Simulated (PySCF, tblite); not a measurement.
# C₃H₆O₂: changes of charge, part 3 of 4

tblite 0.8.0 and PySCF 2.14.0. Atoms count from 0.

## (23) Single point (C₃H₆O₂): TPSSh-D3(BJ)/ma-def2-SVP in dimethylsulfoxide

Geometry: PBE0-D3(BJ)/def2-SVP.

What the job is given:

```
{"job": {"kind": "sp", "xc": "TPSSh", "basis": "ma-def2-SVP", "d3": "d3bj", "grid": 1, "solvent": "dimethylsulfoxide"}, "charge": 0, "multiplicity": 1}
C     -0.353596     1.031226     0.166731
C     -0.957984    -0.376581     0.172058
O      0.157078    -1.190624     0.432025
C      1.194592    -0.575956    -0.258817
O      1.007058     0.807170    -0.134202
H     -0.436700     1.521110     1.152268
H     -0.820707     1.686659    -0.587626
H     -1.405606    -0.621798    -0.811697
H     -1.713390    -0.538047     0.953056
H      2.155124    -0.870794     0.191812
H      1.181451    -0.867986    -1.333794
```

Log:

```text
final grid: 40736 points
cycle   1  E = -268.1866210018  dE = -7.501e-04  |g| = 2.762e-02  |ddm| = 2.200e-01
cycle   2  E = -268.1864083782  dE =  2.126e-04  |g| = 4.482e-02  |ddm| = 6.751e-02
cycle   3  E = -268.1867918970  dE = -3.835e-04  |g| = 2.504e-03  |ddm| = 3.727e-02
cycle   4  E = -268.1867932219  dE = -1.325e-06  |g| = 1.062e-03  |ddm| = 4.036e-03
cycle   5  E = -268.1867934731  dE = -2.512e-07  |g| = 1.685e-04  |ddm| = 1.247e-03
cycle   6  E = -268.1867934798  dE = -6.709e-09  |g| = 4.930e-05  |ddm| = 3.386e-04
converged SCF energy = -268.1867934798
```

Run time: 3.5 s. Hardware: 1 thread of Intel Xeon Platinum 8259CL at 2.50GHz, shared host; peak memory 0.53 GiB.

## (24) Single point (C3H6O2+ (doublet), C1C[O+]CO1): TPSSh-D3(BJ)/ma-def2-SVP in dimethylsulfoxide

Geometry: PBE0-D3(BJ)/def2-SVP.

What the job is given:

```
{"job": {"kind": "sp", "xc": "TPSSh", "basis": "ma-def2-SVP", "d3": "d3bj", "grid": 1, "solvent": "dimethylsulfoxide"}, "charge": 1, "multiplicity": 2}
C     -0.402977     1.035389     0.070839
C     -1.020222    -0.363625     0.237939
O      0.100595    -1.250090     0.086044
C      1.179041    -0.550610    -0.281988
O      0.945146     0.764398    -0.347103
H     -0.343484     1.625553     0.999772
H     -0.873251     1.653651    -0.708298
H     -1.757608    -0.635947    -0.534537
H     -1.461742    -0.553905     1.227600
H      2.063712    -0.775870     0.395489
H      1.603813    -0.938636    -1.262718
```

Log:

```text
final grid: 40736 points
cycle   1  E = -267.9345165172  dE = -5.370e-04  |g| = 1.782e-02  |ddm| = 1.246e-01
cycle   2  E = -267.9343606959  dE =  1.558e-04  |g| = 2.735e-02  |ddm| = 3.620e-02
cycle   3  E = -267.9346466444  dE = -2.859e-04  |g| = 2.597e-03  |ddm| = 2.016e-02
cycle   4  E = -267.9346488577  dE = -2.213e-06  |g| = 1.062e-03  |ddm| = 3.013e-03
cycle   5  E = -267.9346487126  dE =  1.451e-07  |g| = 1.285e-03  |ddm| = 2.119e-03
cycle   6  E = -267.9346493805  dE = -6.678e-07  |g| = 1.731e-04  |ddm| = 1.310e-03
cycle   7  E = -267.9346493960  dE = -1.550e-08  |g| = 3.457e-05  |ddm| = 2.132e-04
cycle   8  E = -267.9346493965  dE = -5.044e-10  |g| = 1.931e-05  |ddm| = 5.387e-05
converged SCF energy = -267.9346493965
```

Run time: 7.2 s. Hardware: 1 thread of Intel Xeon Platinum 8259CL at 2.50GHz, shared host; peak memory 0.53 GiB.

## (25) Changes of charge: TPSSh-D3(BJ)/ma-def2-SVP

This step combines the energies above: geometries from PBE0-D3(BJ)/def2-SVP, zero-point and thermal terms from PBE0-D3(BJ)/def2-SVP.

What the job is given:

```
{"job": {"kind": "rx", "dirs": [1], "geom": {"xc": "PBE0", "basis": "def2-SVP", "d3": "d3bj", "grid": 1}, "hess": 1, "level": {"xc": "TPSSh", "basis": "ma-def2-SVP", "d3": "d3bj", "grid": 1, "solvents": ["dimethylsulfoxide"]}}, "charge": 0, "multiplicity": 1}
C     -0.353596     1.031226     0.166731
C     -0.957984    -0.376581     0.172058
O      0.157078    -1.190624     0.432025
C      1.194592    -0.575956    -0.258817
O      1.007058     0.807170    -0.134202
H     -0.436700     1.521110     1.152268
H     -0.820707     1.686659    -0.587626
H     -1.405606    -0.621798    -0.811697
H     -1.713390    -0.538047     0.953056
H      2.155124    -0.870794     0.191812
H      1.181451    -0.867986    -1.333794
```

Output (the driver's rows laid out field by field):

```text
ionisation and electron attachment, TPSSh-D3(BJ)/ma-def2-SVP // PBE0-D3(BJ)/def2-SVP

row 1
  change                  oxidation
  charge                  1
  multiplicity            2
  vertical_ev             9.6956
  vertical_s2             0.754
  formula                 C3H6O2
  smiles                  C1C[O+]CO1
  kept                    yes
  pieces                  1
  point_group             C2
  faults                  imaginary_mode
  adiabatic_electronic_ev 9.3608
  adiabatic_ev            9.2462
  free_energy_ev          9.2428
  s2                      0.755
  bonds_moved             3 4 1.401 1.337; 2 3 1.39 1.337; 3 9 1.101 1.137; 1 2 1.405 1.437
  spin_on                 4 O 0.317; 2 O 0.317; 10 H 0.155; 9 H 0.155
  charge_moved            4 O 0.228; 2 O 0.208; 10 H 0.17; 9 H 0.117
  vertical_back_ev        8.9437
  relaxation_parent_ev    0.4171
  relaxation_ion_ev       0.3347
  reorganisation_ev       0.7518
  solution                solvent dimethylsulfoxide, absolute_potential_v 6.7432, solvation_parent_kj -20.5, solvation_ion_kj -261.68
```

Run time: 53 s. Hardware: 1 thread of Intel Xeon Platinum 8259CL at 2.50GHz, shared host; peak memory 0.53 GiB.

Energy taken up on oxidation, or given off on reduction (eV; adiabatic with zero-point energy):

```
                    change     product  vertical  adiabatic  free energy  reorganisation  ⟨S²⟩
oxidation (multiplicity 2)  C1C[O+]CO1      9.70       9.25         9.24            0.75  0.76
```

On oxidation to multiplicity 2 charge changes most on O4 (+0.23 e), O2 (+0.21 e), H10 (+0.17 e); the spin sits on O4 (0.32), O2 (0.32), H10 (0.15); the bond C3–O4 goes from 1.401 to 1.337 Å; the absolute potential is 6.74 V in dimethylsulfoxide.

The driver flags rows whose values are rough: an imaginary mode (oxidation).

## (26) Single point (C₃H₆O₂): wB97X-D3(BJ)/def2-SV(P)

Geometry: PBE0-D3(BJ)/def2-SVP.

Settings changed since step 25:

```diff
@@ -1,2 +1,2 @@
-{"job": {"kind": "rx", "dirs": [1], "geom": {"xc": "PBE0", "basis": "def2-SVP", "d3": "d3bj", "grid": 1}, "hess": 1, "level": {"xc": "TPSSh", "basis": "ma-def2-SVP", "d3": "d3bj", "grid": 1, "solvents": ["dimethylsulfoxide"]}}, "charge": 0, "multiplicity": 1}
+{"job": {"kind": "sp", "xc": "wB97X", "basis": "def2-SV(P)", "d3": "d3bj", "grid": 2}, "charge": 0, "multiplicity": 1}
 C     -0.353596     1.031226     0.166731
```

Log:

```text
coarse grid: 9152 points
cycle   1  E = -268.0533274720  dE =  9.930e-01  |g| = 7.673e-01  |ddm| = 3.201e+00
cycle   2  E = -268.0674080448  dE = -1.408e-02  |g| = 7.568e-01  |ddm| = 1.008e+00
cycle   3  E = -268.1684551375  dE = -1.010e-01  |g| = 4.029e-02  |ddm| = 5.008e-01
cycle   4  E = -268.1688107203  dE = -3.556e-04  |g| = 1.383e-02  |ddm| = 4.272e-02
cycle   5  E = -268.1688570874  dE = -4.637e-05  |g| = 3.753e-03  |ddm| = 2.020e-02
cycle   6  E = -268.1688609007  dE = -3.813e-06  |g| = 6.430e-04  |ddm| = 4.707e-03
final grid: 88272 points
cycle   7  E = -268.2215573898  dE = -2.140e-05  |g| = 7.278e-03  |ddm| = 2.105e-02
cycle   8  E = -268.2215571981  dE =  1.918e-07  |g| = 7.619e-03  |ddm| = 9.577e-03
cycle   9  E = -268.2215672221  dE = -1.002e-05  |g| = 1.619e-04  |ddm| = 4.711e-03
cycle  10  E = -268.2215672335  dE = -1.135e-08  |g| = 5.626e-05  |ddm| = 3.701e-04
cycle  11  E = -268.2215672342  dE = -7.506e-10  |g| = 2.632e-05  |ddm| = 8.017e-05
converged SCF energy = -268.2215672342
```

It took 2.8 s on 1 thread of Intel Xeon Platinum 8259CL at 2.50GHz, shared host; peak memory 0.53 GiB.

## (27) Single point (C3H6O2+ (doublet)): wB97X-D3(BJ)/def2-SV(P)

Geometry: PBE0-D3(BJ)/def2-SVP, that of another charge or spin state.

Settings changed since step 26:

```diff
@@ -1,2 +1,2 @@
-{"job": {"kind": "sp", "xc": "wB97X", "basis": "def2-SV(P)", "d3": "d3bj", "grid": 2}, "charge": 0, "multiplicity": 1}
+{"job": {"kind": "sp", "xc": "wB97X", "basis": "def2-SV(P)", "d3": "d3bj", "grid": 2}, "charge": 1, "multiplicity": 2}
 C     -0.353596     1.031226     0.166731
```

Log:

```text
final grid: 88272 points
cycle   1  E = -267.8507839096  dE = -8.579e-10  |g| = 1.380e-05  |ddm| = 4.051e-05
converged SCF energy = -267.8507839096
```

Wall time 21 s (1 thread of Intel Xeon Platinum 8259CL at 2.50GHz, shared host); peak memory 0.53 GiB.

## (28) Single point (C3H6O2): wB97X-D3(BJ)/def2-SV(P)

Geometry: PBE0-D3(BJ)/def2-SVP, that of another charge or spin state.

What the job is given:

```
{"job": {"kind": "sp", "xc": "wB97X", "basis": "def2-SV(P)", "d3": "d3bj", "grid": 2}, "charge": 0, "multiplicity": 1}
C     -0.402977     1.035389     0.070839
C     -1.020222    -0.363625     0.237939
O      0.100595    -1.250090     0.086044
C      1.179041    -0.550610    -0.281988
O      0.945146     0.764398    -0.347103
H     -0.343484     1.625553     0.999772
H     -0.873251     1.653651    -0.708298
H     -1.757608    -0.635947    -0.534537
H     -1.461742    -0.553905     1.227600
H      2.063712    -0.775870     0.395489
H      1.603813    -0.938636    -1.262718
```

Log:

```text
coarse grid: 9152 points
cycle   1  E = -268.0411427510  dE =  1.053e+00  |g| = 7.623e-01  |ddm| = 3.213e+00
cycle   2  E = -268.0591251572  dE = -1.798e-02  |g| = 7.355e-01  |ddm| = 9.758e-01
cycle   3  E = -268.1543089761  dE = -9.518e-02  |g| = 4.171e-02  |ddm| = 4.801e-01
cycle   4  E = -268.1546844528  dE = -3.755e-04  |g| = 1.580e-02  |ddm| = 4.654e-02
cycle   5  E = -268.1547436455  dE = -5.919e-05  |g| = 3.626e-03  |ddm| = 2.061e-02
cycle   6  E = -268.1547473477  dE = -3.702e-06  |g| = 5.011e-04  |ddm| = 4.943e-03
final grid: 88272 points
cycle   7  E = -268.2069563978  dE = -2.069e-05  |g| = 6.885e-03  |ddm| = 1.981e-02
cycle   8  E = -268.2069565361  dE = -1.383e-07  |g| = 7.099e-03  |ddm| = 9.187e-03
cycle   9  E = -268.2069653058  dE = -8.770e-06  |g| = 1.586e-04  |ddm| = 4.405e-03
cycle  10  E = -268.2069653187  dE = -1.299e-08  |g| = 3.656e-05  |ddm| = 4.231e-04
cycle  11  E = -268.2069653193  dE = -5.627e-10  |g| = 1.560e-05  |ddm| = 8.650e-05
converged SCF energy = -268.2069653193
```

Wall time 2.9 s (1 thread of Intel Xeon Platinum 8259CL at 2.50GHz, shared host); peak memory 0.53 GiB.

## (29) Single point (C3H6O2+ (doublet), C1C[O+]CO1): wB97X-D3(BJ)/def2-SV(P)

Geometry: PBE0-D3(BJ)/def2-SVP.

Settings changed since step 28:

```diff
@@ -1,2 +1,2 @@
-{"job": {"kind": "sp", "xc": "wB97X", "basis": "def2-SV(P)", "d3": "d3bj", "grid": 2}, "charge": 0, "multiplicity": 1}
+{"job": {"kind": "sp", "xc": "wB97X", "basis": "def2-SV(P)", "d3": "d3bj", "grid": 2}, "charge": 1, "multiplicity": 2}
 C     -0.402977     1.035389     0.070839
```

Log:

```text
final grid: 88272 points
cycle   1  E = -267.8468460036  dE = -2.114e-02  |g| = 2.116e-01  |ddm| = 4.778e-01
cycle   2  E = -267.8508186799  dE = -3.973e-03  |g| = 1.919e-01  |ddm| = 2.718e-01
cycle   3  E = -267.8642560709  dE = -1.344e-02  |g| = 1.729e-02  |ddm| = 1.297e-01
cycle   4  E = -267.8643971061  dE = -1.410e-04  |g| = 4.215e-03  |ddm| = 1.506e-02
cycle   5  E = -267.8644187338  dE = -2.163e-05  |g| = 1.270e-03  |ddm| = 8.528e-03
cycle   6  E = -267.8644204715  dE = -1.738e-06  |g| = 6.443e-04  |ddm| = 2.037e-03
cycle   7  E = -267.8644207567  dE = -2.852e-07  |g| = 3.350e-04  |ddm| = 8.557e-04
cycle   8  E = -267.8644208107  dE = -5.398e-08  |g| = 1.336e-04  |ddm| = 3.663e-04
cycle   9  E = -267.8644208228  dE = -1.207e-08  |g| = 2.473e-05  |ddm| = 1.744e-04
cycle  10  E = -267.8644208245  dE = -1.765e-09  |g| = 1.273e-05  |ddm| = 6.701e-05
converged SCF energy = -267.8644208245
```

Wall time 6.1 s (1 thread of Intel Xeon Platinum 8259CL at 2.50GHz, shared host); peak memory 0.53 GiB.

## (30) Single point (C3H6O2): wB97X-D3(BJ)/def2-SV(P) in acetonitrile

Geometry: PBE0-D3(BJ)/def2-SVP.

What the job is given:

```
{"job": {"kind": "sp", "xc": "wB97X", "basis": "def2-SV(P)", "d3": "d3bj", "grid": 2, "solvent": "acetonitrile"}, "charge": 0, "multiplicity": 1}
C     -0.353596     1.031226     0.166731
C     -0.957984    -0.376581     0.172058
O      0.157078    -1.190624     0.432025
C      1.194592    -0.575956    -0.258817
O      1.007058     0.807170    -0.134202
H     -0.436700     1.521110     1.152268
H     -0.820707     1.686659    -0.587626
H     -1.405606    -0.621798    -0.811697
H     -1.713390    -0.538047     0.953056
H      2.155124    -0.870794     0.191812
H      1.181451    -0.867986    -1.333794
```

Log:

```text
final grid: 88272 points
cycle   1  E = -268.2280431426  dE = -5.586e-04  |g| = 1.672e-02  |ddm| = 1.009e-01
cycle   2  E = -268.2280756761  dE = -3.253e-05  |g| = 1.368e-02  |ddm| = 2.597e-02
cycle   3  E = -268.2281102184  dE = -3.454e-05  |g| = 2.072e-03  |ddm| = 1.123e-02
cycle   4  E = -268.2281117756  dE = -1.557e-06  |g| = 5.771e-04  |ddm| = 5.207e-03
cycle   5  E = -268.2281118905  dE = -1.149e-07  |g| = 1.243e-04  |ddm| = 1.298e-03
cycle   6  E = -268.2281118970  dE = -6.499e-09  |g| = 2.435e-05  |ddm| = 3.360e-04
converged SCF energy = -268.2281118970
```

Run time: 3 s. Hardware: 1 thread of Intel Xeon Platinum 8259CL at 2.50GHz, shared host; peak memory 0.57 GiB.

## (31) Single point (C3H6O2+ (doublet), C1C[O+]CO1): wB97X-D3(BJ)/def2-SV(P) in acetonitrile

Geometry: PBE0-D3(BJ)/def2-SVP.

What the job is given:

```
{"job": {"kind": "sp", "xc": "wB97X", "basis": "def2-SV(P)", "d3": "d3bj", "grid": 2, "solvent": "acetonitrile"}, "charge": 1, "multiplicity": 2}
C     -0.402977     1.035389     0.070839
C     -1.020222    -0.363625     0.237939
O      0.100595    -1.250090     0.086044
C      1.179041    -0.550610    -0.281988
O      0.945146     0.764398    -0.347103
H     -0.343484     1.625553     0.999772
H     -0.873251     1.653651    -0.708298
H     -1.757608    -0.635947    -0.534537
H     -1.461742    -0.553905     1.227600
H      2.063712    -0.775870     0.395489
H      1.603813    -0.938636    -1.262718
```

Log:

```text
final grid: 88272 points
cycle   1  E = -267.9629277213  dE = -4.648e-04  |g| = 1.134e-02  |ddm| = 6.000e-02
cycle   2  E = -267.9629680191  dE = -4.030e-05  |g| = 9.117e-03  |ddm| = 1.735e-02
cycle   3  E = -267.9630027853  dE = -3.477e-05  |g| = 1.999e-03  |ddm| = 6.733e-03
cycle   4  E = -267.9630077282  dE = -4.943e-06  |g| = 7.531e-04  |ddm| = 3.801e-03
cycle   5  E = -267.9630089861  dE = -1.258e-06  |g| = 3.002e-04  |ddm| = 1.883e-03
cycle   6  E = -267.9630092167  dE = -2.306e-07  |g| = 9.570e-05  |ddm| = 8.633e-04
cycle   7  E = -267.9630092298  dE = -1.310e-08  |g| = 6.813e-05  |ddm| = 2.362e-04
cycle   8  E = -267.9630092321  dE = -2.328e-09  |g| = 1.418e-05  |ddm| = 6.945e-05
converged SCF energy = -267.9630092321
```

Run time: 5.6 s. Hardware: 1 thread of Intel Xeon Platinum 8259CL at 2.50GHz, shared host; peak memory 0.57 GiB.

## (32) Changes of charge: wB97X-D3(BJ)/def2-SV(P)

This step combines the energies above: geometries from PBE0-D3(BJ)/def2-SVP, zero-point and thermal terms from PBE0-D3(BJ)/def2-SVP.

What the job is given:

```
{"job": {"kind": "rx", "dirs": [1], "geom": {"xc": "PBE0", "basis": "def2-SVP", "d3": "d3bj", "grid": 1}, "hess": 1, "level": {"xc": "wB97X", "basis": "def2-SV(P)", "d3": "d3bj", "solvents": ["acetonitrile"]}}, "charge": 0, "multiplicity": 1}
C     -0.353596     1.031226     0.166731
C     -0.957984    -0.376581     0.172058
O      0.157078    -1.190624     0.432025
C      1.194592    -0.575956    -0.258817
O      1.007058     0.807170    -0.134202
H     -0.436700     1.521110     1.152268
H     -0.820707     1.686659    -0.587626
H     -1.405606    -0.621798    -0.811697
H     -1.713390    -0.538047     0.953056
H      2.155124    -0.870794     0.191812
H      1.181451    -0.867986    -1.333794
```

Output (the driver's rows laid out field by field):

```text
ionisation and electron attachment, wB97X-D3(BJ)/def2-SV(P) // PBE0-D3(BJ)/def2-SVP

row 1
  change                  oxidation
  charge                  1
  multiplicity            2
  vertical_ev             10.0895
  vertical_s2             0.754
  formula                 C3H6O2
  smiles                  C1C[O+]CO1
  kept                    yes
  pieces                  1
  point_group             C2
  faults                  imaginary_mode
  adiabatic_electronic_ev 9.7184
  adiabatic_ev            9.6039
  free_energy_ev          9.6005
  s2                      0.754
  bonds_moved             3 4 1.401 1.337; 2 3 1.39 1.337; 3 9 1.101 1.137; 1 2 1.405 1.437
  spin_on                 4 O 0.316; 2 O 0.316; 10 H 0.155; 9 H 0.155
  charge_moved            4 O 0.218; 2 O 0.199; 10 H 0.179; 9 H 0.129
  vertical_back_ev        9.3211
  relaxation_parent_ev    0.3973
  relaxation_ion_ev       0.3711
  reorganisation_ev       0.7684
  solution                solvent acetonitrile, absolute_potential_v 7.0958, solvation_parent_kj -17.18, solvation_ion_kj -258.84
```

Run time: 42 s. Hardware: 1 thread of Intel Xeon Platinum 8259CL at 2.50GHz, shared host; peak memory 0.57 GiB.

Energy taken up on oxidation, or given off on reduction (eV; adiabatic with zero-point energy):

```
                    change     product  vertical  adiabatic  free energy  reorganisation  ⟨S²⟩
oxidation (multiplicity 2)  C1C[O+]CO1     10.09       9.60         9.60            0.77  0.75
```

On oxidation to multiplicity 2 charge changes most on O4 (+0.22 e), O2 (+0.20 e), H10 (+0.18 e); the spin sits on O4 (0.32), O2 (0.32), H10 (0.15); the bond C3–O4 goes from 1.401 to 1.337 Å; the absolute potential is 7.10 V in acetonitrile.

The driver flags rows whose values are rough: an imaginary mode (oxidation).

## (33) Single point (C3H6O2): TPSS-D3(BJ)/ma-def2-SVP

Geometry: PBE0-D3(BJ)/def2-SVP.

Settings changed since step 32:

```diff
@@ -1,2 +1,2 @@
-{"job": {"kind": "rx", "dirs": [1], "geom": {"xc": "PBE0", "basis": "def2-SVP", "d3": "d3bj", "grid": 1}, "hess": 1, "level": {"xc": "wB97X", "basis": "def2-SV(P)", "d3": "d3bj", "solvents": ["acetonitrile"]}}, "charge": 0, "multiplicity": 1}
+{"job": {"kind": "sp", "xc": "TPSS", "basis": "ma-def2-SVP", "d3": "d3bj", "grid": 3}, "charge": 0, "multiplicity": 1}
 C     -0.353596     1.031226     0.166731
```

Log:

```text
coarse grid: 40736 points
cycle   1  E = -268.1049451870  dE =  6.216e-01  |g| = 7.434e-01  |ddm| = 3.489e+00
cycle   2  E = -267.8265960010  dE =  2.783e-01  |g| = 1.399e+00  |ddm| = 2.240e+00
cycle   3  E = -268.2064972157  dE = -3.799e-01  |g| = 9.939e-02  |ddm| = 1.608e+00
cycle   4  E = -268.2083091933  dE = -1.812e-03  |g| = 3.362e-02  |ddm| = 1.380e-01
cycle   5  E = -268.2085380140  dE = -2.288e-04  |g| = 1.499e-02  |ddm| = 5.009e-02
cycle   6  E = -268.2085882520  dE = -5.024e-05  |g| = 2.615e-03  |ddm| = 1.786e-02
cycle   7  E = -268.2085894853  dE = -1.233e-06  |g| = 6.461e-04  |ddm| = 3.009e-03
final grid: 129368 points
cycle   8  E = -268.2086223703  dE =  1.532e-07  |g| = 1.218e-03  |ddm| = 3.913e-03
cycle   9  E = -268.2086214278  dE =  9.426e-07  |g| = 2.548e-03  |ddm| = 3.480e-03
cycle  10  E = -268.2086226510  dE = -1.223e-06  |g| = 1.004e-04  |ddm| = 2.369e-03
cycle  11  E = -268.2086226533  dE = -2.337e-09  |g| = 1.487e-05  |ddm| = 1.225e-04
converged SCF energy = -268.2086226533
```

Run time: 15 s. Hardware: 1 thread of Intel Xeon Platinum 8259CL at 2.50GHz, shared host; peak memory 0.49 GiB.

## (34) Single point (C3H6O2+ (doublet)): TPSS-D3(BJ)/ma-def2-SVP

Geometry: PBE0-D3(BJ)/def2-SVP, that of another charge or spin state.

Settings changed since step 33:

```diff
@@ -1,2 +1,2 @@
-{"job": {"kind": "sp", "xc": "TPSS", "basis": "ma-def2-SVP", "d3": "d3bj", "grid": 3}, "charge": 0, "multiplicity": 1}
+{"job": {"kind": "sp", "xc": "TPSS", "basis": "ma-def2-SVP", "d3": "d3bj", "grid": 3}, "charge": 1, "multiplicity": 2}
 C     -0.353596     1.031226     0.166731
```

Log:

```text
final grid: 129368 points
cycle   1  E = -267.8588874585  dE =  9.616e-09  |g| = 1.371e-04  |ddm| = 2.302e-04
cycle   2  E = -267.8588831159  dE =  4.343e-06  |g| = 2.910e-03  |ddm| = 4.922e-03
cycle   3  E = -267.8588874681  dE = -4.352e-06  |g| = 5.948e-06  |ddm| = 4.707e-03
cycle   4  E = -267.8588874682  dE = -2.001e-11  |g| = 1.023e-06  |ddm| = 9.339e-06
converged SCF energy = -267.8588874682
```

Run time: 93 s. Hardware: 1 thread of Intel Xeon Platinum 8259CL at 2.50GHz, shared host; peak memory 0.5 GiB.

## (35) Single point (C3H6O2): TPSS-D3(BJ)/ma-def2-SVP

Geometry: PBE0-D3(BJ)/def2-SVP, that of another charge or spin state.

What the job is given:

```
{"job": {"kind": "sp", "xc": "TPSS", "basis": "ma-def2-SVP", "d3": "d3bj", "grid": 3}, "charge": 0, "multiplicity": 1}
C     -0.402977     1.035389     0.070839
C     -1.020222    -0.363625     0.237939
O      0.100595    -1.250090     0.086044
C      1.179041    -0.550610    -0.281988
O      0.945146     0.764398    -0.347103
H     -0.343484     1.625553     0.999772
H     -0.873251     1.653651    -0.708298
H     -1.757608    -0.635947    -0.534537
H     -1.461742    -0.553905     1.227600
H      2.063712    -0.775870     0.395489
H      1.603813    -0.938636    -1.262718
```

Log:

```text
coarse grid: 40736 points
cycle   1  E = -268.0890929635  dE =  6.791e-01  |g| = 7.483e-01  |ddm| = 3.480e+00
cycle   2  E = -267.8208740324  dE =  2.682e-01  |g| = 1.382e+00  |ddm| = 2.156e+00
cycle   3  E = -268.1903867195  dE = -3.695e-01  |g| = 1.078e-01  |ddm| = 1.528e+00
cycle   4  E = -268.1925766662  dE = -2.190e-03  |g| = 3.903e-02  |ddm| = 1.423e-01
cycle   5  E = -268.1929054741  dE = -3.288e-04  |g| = 1.306e-02  |ddm| = 5.055e-02
cycle   6  E = -268.1929444314  dE = -3.896e-05  |g| = 5.065e-04  |ddm| = 1.574e-02
cycle   7  E = -268.1929444683  dE = -3.696e-08  |g| = 3.025e-04  |ddm| = 8.705e-04
final grid: 129368 points
cycle   8  E = -268.1930747599  dE = -2.909e-08  |g| = 3.180e-04  |ddm| = 3.023e-03
cycle   9  E = -268.1930747241  dE =  3.581e-08  |g| = 5.248e-04  |ddm| = 8.318e-04
cycle  10  E = -268.1930747814  dE = -5.734e-08  |g| = 7.190e-05  |ddm| = 5.163e-04
cycle  11  E = -268.1930747825  dE = -1.028e-09  |g| = 6.116e-06  |ddm| = 7.342e-05
converged SCF energy = -268.1930747825
```

It took 15 s on 1 thread of Intel Xeon Platinum 8259CL at 2.50GHz, shared host; peak memory 0.5 GiB.

(Part 3 of 4 ends here.)
